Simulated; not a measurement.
Input file:

```yaml
crystal:
  periodic: [false, false, false]
  atoms:
    - { symbol: Al, position_ang: [0.0, 0.0, 0.0] }
    - { symbol: H, position_ang: [0.0, 0.0, 1.91] }
    - { symbol: F, position_ang: [1.4635, 0.0, -0.845] }
    - { symbol: H, position_ang: [-1.351, 0.0, -0.78] }
    - { symbol: "N", position_ang: [0.0928, -2.1047, 0.7] }
    - { symbol: H, position_ang: [-0.4256, -2.8627, 0.1705] }
    - { symbol: H, position_ang: [0.6555, -2.3517, 1.5637] }
    - { symbol: H, position_ang: [0.0453, -1.027, 1.8385] }
basis:
  gaussian: { orbitals: def2-SVP }
hamiltonian:
  xc: r2scanh
relax:
  f_tol: 0.15
  max_steps: 25
  restrain:
    - { distance: [0, 4], at: 3.12, k: 30.0 }
    - { distance: [7, 1], at: 1.86, k: 30.0 }
    - { distance: [0, 1], at: 1.56, k: 30.0 }
    - { distance: [7, 4], at: 1.06, k: 30.0 }
```

Run as:

```bash
$ dft run input.yaml --threads 2 --pin off --max-ram 3072MiB --backend cpu --events-out ev --progress --plain --runs-dir out
```

Hardware: 2 threads of Arm Neoverse V2 (shared host).

Problem. Roughly how long does this run take, and how much memory?

Solution. 21 s, with a peak of 0.15 GiB, for 13 ionic steps.
